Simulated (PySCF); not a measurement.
# C₅H₅O+: electronic structure in real space, part 2 of 3

Aim: take C₅H₅O+ and compute its lowest excited states, measure its response to a uniform field and localise its valence orbitals.

PySCF 2.14.0; Gaussian basis, gas phase.

## (4) Response to an electric field (HF/6-311+g**)

input.py

```python
import numpy as np
from pyscf import gto, scf, dft
from pyscf.scf import atom_ks, atom_hf
from scipy.linalg import block_diag

def solve(mol, dm0=None, hcore=None):
    mf = scf.UHF(mol) if mol.spin else scf.RHF(mol)
    mf = mf.density_fit(auxbasis='def2-universal-jkfit')
    mf.conv_tol, mf.max_cycle = 1e-8, 80
    if hcore is not None:
        mf.get_hcore = lambda *args: hcore
    mf.kernel(dm0)
    if not mf.converged:
        mf = mf.newton().run(mf.mo_coeff, mf.mo_occ, max_cycle=30)
    assert mf.converged, 'SCF not converged'
    return mf

mol = gto.M(atom='''
C     -0.00038     1.39937     0.00000
C     -1.20143     0.69007     0.00000
C     -1.14039    -0.68850     0.00000
O      0.00036    -1.32806     0.00000
C      1.14076    -0.68789     0.00000
C      1.20107     0.69071     0.00000
H     -0.00067     2.47999     0.00000
H     -2.15509     1.19448     0.00000
H     -2.01097    -1.33460     0.00000
H      2.01169    -1.33353     0.00000
H      2.15446     1.19563     0.00000
''', basis='6-311+g**', charge=1, spin=0, verbose=4)
field = np.array([0.005, 0.0, 0.0])  # atomic units
mol.set_common_orig(mol.atom_charges() @ mol.atom_coords() / mol.atom_charges().sum())
mf = solve(mol)
out = dict(dm0=mf.make_rdm1(), d0=mf.dip_moment(unit='AU'), e0=mf.e_tot)
for name, sign in (('p', 1), ('m', -1)):
    h = mf.get_hcore() + sign * np.einsum('x,xij->ij', field, mol.intor('int1e_r'))
    mi = solve(mol, mf.make_rdm1(), h)
    out.update({'dm' + name: mi.make_rdm1(), 'd' + name: mi.dip_moment(unit='AU'), 'e' + name: mi.e_tot})
# spherically averaged free atoms, for the promolecule
atm = scf.atom_hf.get_atm_nrhf(mol)
pro = block_diag(*[(atm[a[0]][2] * atm[a[0]][3]) @ atm[a[0]][2].T for a in mol._atom])
np.savez('result.npz', pro=pro, **out)
```

Started as:

```
> OMP_NUM_THREADS=1 python input.py
```

Output:

```text
[ENV] PYSCF_TMPDIR <dir>
[ENV] PYSCF_MAX_MEMORY 1375
[INPUT] verbose = 4
[INPUT] num. atoms = 11
[INPUT] num. electrons = 42
[INPUT] charge = 1
[INPUT] spin (= nelec alpha-beta = 2S) = 0
[INPUT] symmetry False subgroup None
[INPUT] Mole.unit = angstrom
[INPUT] Symbol           X                Y                Z      unit          X                Y                Z       unit  Magmom
[INPUT]  1 C     -0.000380000000   1.399370000000   0.000000000000 AA   -0.000718095927   2.644426046933   0.000000000000 Bohr   0.0
[INPUT]  2 C     -1.201430000000   0.690070000000   0.000000000000 AA   -2.270373657836   1.304043306779   0.000000000000 Bohr   0.0
[INPUT]  3 C     -1.140390000000  -0.688500000000   0.000000000000 AA   -2.155024775193  -1.301076436763   0.000000000000 Bohr   0.0
[INPUT]  4 O      0.000360000000  -1.328060000000   0.000000000000 AA    0.000680301405  -2.509669676990   0.000000000000 Bohr   0.0
[INPUT]  5 C      1.140760000000  -0.687890000000   0.000000000000 AA    2.155723973859  -1.299923703827   0.000000000000 Bohr   0.0
[INPUT]  6 C      1.201070000000   0.690710000000   0.000000000000 AA    2.269693356431   1.305252731498   0.000000000000 Bohr   0.0
[INPUT]  7 H     -0.000670000000   2.479990000000   0.000000000000 AA   -0.001266116503   4.686501891660   0.000000000000 Bohr   0.0
[INPUT]  8 H     -2.155090000000   1.194480000000   0.000000000000 AA   -4.072529873789   2.257240061270   0.000000000000 Bohr   0.0
[INPUT]  9 H     -2.010970000000  -1.334600000000   0.000000000000 AA   -3.800182544717  -2.522028485845   0.000000000000 Bohr   0.0
[INPUT] 10 H      2.011690000000  -1.333530000000   0.000000000000 AA    3.801543147526  -2.520006478891   0.000000000000 Bohr   0.0
[INPUT] 11 H      2.154460000000   1.195630000000   0.000000000000 AA    4.071339346330   2.259413246314   0.000000000000 Bohr   0.0

nuclear repulsion = 217.848631118653
number of shells = 80
number of NR pGTOs = 250
number of NR cGTOs = 162
basis = 6-311+g**
ecp = {}

******** <class 'pyscf.df.df_jk.DFRHF'> ********
method = DFRHF
initial guess = minao
damping factor = 0
level_shift factor = 0
DIIS = <class 'pyscf.scf.diis.CDIIS'>
diis_start_cycle = 1
diis_space = 8
diis_damp = 0
SCF conv_tol = 1e-08
SCF conv_tol_grad = None
SCF max_cycles = 80
direct_scf = False
Set gradient conv threshold to 0.0001
Initial guess from minao.
******** <class 'pyscf.df.df.DF'> ********
auxbasis = def2-universal-jkfit
init E= -269.032736859482
  HOMO = -0.250050678885863  LUMO = -0.0353794984035574  gap/eV = 5.84150
cycle= 1 E= -266.781401985207  delta_E= 2.25  |g|= 0.637  |ddm|= 3.02
  HOMO = -0.660320109680974  LUMO = -0.234149170895446  gap/eV = 11.59670
cycle= 2 E= -266.895801317878  delta_E= -0.114  |g|= 0.246  |ddm|= 0.941
  HOMO = -0.578510692056383  LUMO = -0.162901590595769  gap/eV = 11.30930
cycle= 3 E= -266.909490183768  delta_E= -0.0137  |g|= 0.0605  |ddm|= 0.41
  HOMO = -0.578686430252951  LUMO = -0.157761624806941  gap/eV = 11.45395
cycle= 4 E= -266.9106879305  delta_E= -0.0012  |g|= 0.0179  |ddm|= 0.104
  HOMO = -0.580312054861515  LUMO = -0.160426876129506  gap/eV = 11.42566
cycle= 5 E= -266.910774564915  delta_E= -8.66e-05  |g|= 0.00436  |ddm|= 0.0277
  HOMO = -0.580435826660512  LUMO = -0.160187525473308  gap/eV = 11.43554
cycle= 6 E= -266.91078776685  delta_E= -1.32e-05  |g|= 0.00193  |ddm|= 0.0136
  HOMO = -0.580500835782114  LUMO = -0.160148837107506  gap/eV = 11.43836
cycle= 7 E= -266.910792323855  delta_E= -4.56e-06  |g|= 0.000755  |ddm|= 0.0066
  HOMO = -0.580569552411863  LUMO = -0.160105918314176  gap/eV = 11.44140
cycle= 8 E= -266.910793237574  delta_E= -9.14e-07  |g|= 0.000237  |ddm|= 0.00277
  HOMO = -0.58056677587604  LUMO = -0.160099134356628  gap/eV = 11.44151
cycle= 9 E= -266.910793283621  delta_E= -4.6e-08  |g|= 7.43e-05  |ddm|= 0.000631
  HOMO = -0.580572344406892  LUMO = -0.160101082971003  gap/eV = 11.44161
cycle= 10 E= -266.910793286402  delta_E= -2.78e-09  |g|= 2.53e-05  |ddm|= 0.000155
  HOMO = -0.58057329659675  LUMO = -0.160102416087121  gap/eV = 11.44160
Extra cycle  E= -266.910793286697  delta_E= -2.95e-10  |g|= 1.54e-05  |ddm|= 5.94e-05
converged SCF energy = -266.910793286697

WARN: System has nonzero charge 1; the dipole moment is origin-dependent.
Location of origin: [0. 0. 0.]

Dipole moment(X, Y, Z, A.U.): -0.00012,  0.37065, -0.00000

******** <class 'pyscf.df.df_jk.DFRHF'> ********
method = DFRHF
initial guess = minao
damping factor = 0
level_shift factor = 0
DIIS = <class 'pyscf.scf.diis.CDIIS'>
diis_start_cycle = 1
diis_space = 8
diis_damp = 0
SCF conv_tol = 1e-08
SCF conv_tol_grad = None
SCF max_cycles = 80
direct_scf = False
Overwritten attributes  get_hcore  of <class 'pyscf.df.df_jk.DFRHF'>
Set gradient conv threshold to 0.0001
******** <class 'pyscf.df.df.DF'> ********
auxbasis = def2-universal-jkfit
init E= -266.910792673015
  HOMO = -0.579880372424842  LUMO = -0.16036499098405  gap/eV = 11.41559
cycle= 1 E= -266.91146455318  delta_E= -0.000672  |g|= 0.0166  |ddm|= 0.124
  HOMO = -0.580531044837556  LUMO = -0.160223272470233  gap/eV = 11.43716
cycle= 2 E= -266.911534210967  delta_E= -6.97e-05  |g|= 0.00894  |ddm|= 0.0339
  HOMO = -0.580412462095747  LUMO = -0.160227338889257  gap/eV = 11.43382
cycle= 3 E= -266.911560131519  delta_E= -2.59e-05  |g|= 0.00231  |ddm|= 0.0138
  HOMO = -0.580436259024154  LUMO = -0.16021200604451  gap/eV = 11.43488
cycle= 4 E= -266.911564830474  delta_E= -4.7e-06  |g|= 0.000809  |ddm|= 0.00711
  HOMO = -0.580444824045308  LUMO = -0.160218205385419  gap/eV = 11.43495
cycle= 5 E= -266.911565790158  delta_E= -9.6e-07  |g|= 0.000424  |ddm|= 0.00246
  HOMO = -0.580442482543127  LUMO = -0.160211158047456  gap/eV = 11.43508
cycle= 6 E= -266.911566007284  delta_E= -2.17e-07  |g|= 0.000126  |ddm|= 0.00128
  HOMO = -0.580443107360146  LUMO = -0.160211380756778  gap/eV = 11.43509
cycle= 7 E= -266.911566027742  delta_E= -2.05e-08  |g|= 3.38e-05  |ddm|= 0.000416
  HOMO = -0.580443634775694  LUMO = -0.160212197737906  gap/eV = 11.43508
cycle= 8 E= -266.91156602836  delta_E= -6.18e-10  |g|= 1.62e-05  |ddm|= 0.000104
  HOMO = -0.580443449540233  LUMO = -0.160211777731885  gap/eV = 11.43509
Extra cycle  E= -266.911566028428  delta_E= -6.8e-11  |g|= 1.01e-05  |ddm|= 2.99e-05
converged SCF energy = -266.911566028428

WARN: System has nonzero charge 1; the dipole moment is origin-dependent.
Location of origin: [0. 0. 0.]

Dipole moment(X, Y, Z, A.U.):  0.30926,  0.36986, -0.00000

******** <class 'pyscf.df.df_jk.DFRHF'> ********
method = DFRHF
initial guess = minao
damping factor = 0
level_shift factor = 0
DIIS = <class 'pyscf.scf.diis.CDIIS'>
diis_start_cycle = 1
diis_space = 8
diis_damp = 0
SCF conv_tol = 1e-08
SCF conv_tol_grad = None
SCF max_cycles = 80
direct_scf = False
Set gradient conv threshold to 0.0001
******** <class 'pyscf.df.df.DF'> ********
auxbasis = def2-universal-jkfit
init E= -266.910793900381
  HOMO = -0.579881254755076  LUMO = -0.160363446855918  gap/eV = 11.41566
cycle= 1 E= -266.91146577991  delta_E= -0.000672  |g|= 0.0166  |ddm|= 0.124
  HOMO = -0.580531043478054  LUMO = -0.16022220857084  gap/eV = 11.43719
cycle= 2 E= -266.911535437095  delta_E= -6.97e-05  |g|= 0.00894  |ddm|= 0.0339
  HOMO = -0.580412790390749  LUMO = -0.160226173419076  gap/eV = 11.43386
cycle= 3 E= -266.911561356449  delta_E= -2.59e-05  |g|= 0.00231  |ddm|= 0.0138
  HOMO = -0.580436635704036  LUMO = -0.160210910129464  gap/eV = 11.43492
cycle= 4 E= -266.911566055264  delta_E= -4.7e-06  |g|= 0.000809  |ddm|= 0.00711
  HOMO = -0.580445163420219  LUMO = -0.160217120552396  gap/eV = 11.43499
cycle= 5 E= -266.911567015055  delta_E= -9.6e-07  |g|= 0.000424  |ddm|= 0.00246
  HOMO = -0.580442860867482  LUMO = -0.160210055034373  gap/eV = 11.43512
cycle= 6 E= -266.911567232092  delta_E= -2.17e-07  |g|= 0.000125  |ddm|= 0.00128
  HOMO = -0.580443474829934  LUMO = -0.160210307934442  gap/eV = 11.43513
cycle= 7 E= -266.911567252449  delta_E= -2.04e-08  |g|= 3.36e-05  |ddm|= 0.000414
  HOMO = -0.580444005310312  LUMO = -0.160211111999068  gap/eV = 11.43512
cycle= 8 E= -266.911567253066  delta_E= -6.17e-10  |g|= 1.61e-05  |ddm|= 0.000104
  HOMO = -0.580443813968802  LUMO = -0.160210692394823  gap/eV = 11.43513
Extra cycle  E= -266.911567253133  delta_E= -6.7e-11  |g|= 1.01e-05  |ddm|= 2.96e-05
converged SCF energy = -266.911567253133

WARN: System has nonzero charge 1; the dipole moment is origin-dependent.
Location of origin: [0. 0. 0.]

Dipole moment(X, Y, Z, A.U.): -0.30950,  0.36985, -0.00000
Spherically averaged atomic HF for {'H', 'C', 'O'}

******** <class 'pyscf.scf.atom_hf.AtomSphAverageRHF'> ********
method = AtomSphAverageRHF
initial guess = minao
damping factor = 0
level_shift factor = 0
DIIS = <class 'pyscf.scf.diis.CDIIS'>
diis_start_cycle = 1
diis_space = 8
diis_damp = 0
SCF conv_tol = 1e-09
SCF conv_tol_grad = None
SCF max_cycles = 50
direct_scf = True
direct_scf_tol = 1e-13
atom = C
Set gradient conv threshold to 3.16228e-05
init E= -37.2815014989398
cycle= 1 E= -37.3269058480366  delta_E= -0.0454  |g|=    0  |ddm|= 0.407
cycle= 2 E= -37.3376930233434  delta_E= -0.0108  |g|=    0  |ddm|= 0.276
cycle= 3 E= -37.3411075707924  delta_E= -0.00341  |g|=    0  |ddm|= 0.0796
cycle= 4 E= -37.3411143922161  delta_E= -6.82e-06  |g|=    0  |ddm|= 0.00663
cycle= 5 E= -37.3411151059786  delta_E= -7.14e-07  |g|=    0  |ddm|= 0.00178
cycle= 6 E= -37.3411151100676  delta_E= -4.09e-09  |g|=    0  |ddm|= 0.000166
cycle= 7 E= -37.3411151100691  delta_E= -1.5e-12  |g|=    0  |ddm|= 3.44e-06
Extra cycle  E= -37.3411151100691  delta_E= 7.11e-15  |g|=    0  |ddm|= 1.69e-07
Atomic HF for atom  C  converged. SCF energy = -37.3411151100691

******** <class 'pyscf.scf.atom_hf.AtomSphAverageRHF'> ********
method = AtomSphAverageRHF
initial guess = minao
damping factor = 0
level_shift factor = 0
DIIS = <class 'pyscf.scf.diis.CDIIS'>
diis_start_cycle = 1
diis_space = 8
diis_damp = 0
SCF conv_tol = 1e-09
SCF conv_tol_grad = None
SCF max_cycles = 50
direct_scf = True
direct_scf_tol = 1e-13
atom = O
Set gradient conv threshold to 3.16228e-05
init E= -74.2765023905708
cycle= 1 E= -74.2871513280603  delta_E= -0.0106  |g|=    0  |ddm|= 0.153
cycle= 2 E= -74.2884707718595  delta_E= -0.00132  |g|=    0  |ddm|= 0.0754
cycle= 3 E= -74.2888733532444  delta_E= -0.000403  |g|=    0  |ddm|= 0.0211
cycle= 4 E= -74.2888764542626  delta_E= -3.1e-06  |g|=    0  |ddm|= 0.00364
cycle= 5 E= -74.2888764618532  delta_E= -7.59e-09  |g|=    0  |ddm|= 0.000186
cycle= 6 E= -74.2888764619101  delta_E= -5.69e-11  |g|=    0  |ddm|= 2.1e-05
Extra cycle  E= -74.2888764619104  delta_E= -3.41e-13  |g|=    0  |ddm|= 1.55e-06
Atomic HF for atom  O  converged. SCF energy = -74.2888764619104

******** 1 electron system ********
Atomic HF for atom  H  converged. SCF energy = -0.499809815273281
```

Run time: 5.8 s. Hardware: 1 thread of AMD EPYC 7R43 (Zen 3), shared host; peak memory 0.35 GiB.

## (5) What the saved matrices give

Change of the density in a field of 0.26 V/Å.

The induced dipole is 0.79 D (along the field); α along this axis, from the fields in both directions, is 62 bohr³ (9.2 Å³).

Electrons gather most on C3 (Hirshfeld charge changes by −0.012 e) and leave C5 most (+0.012 e); 0.069 electrons are displaced in all.

(Continued in part 3 of 3.)
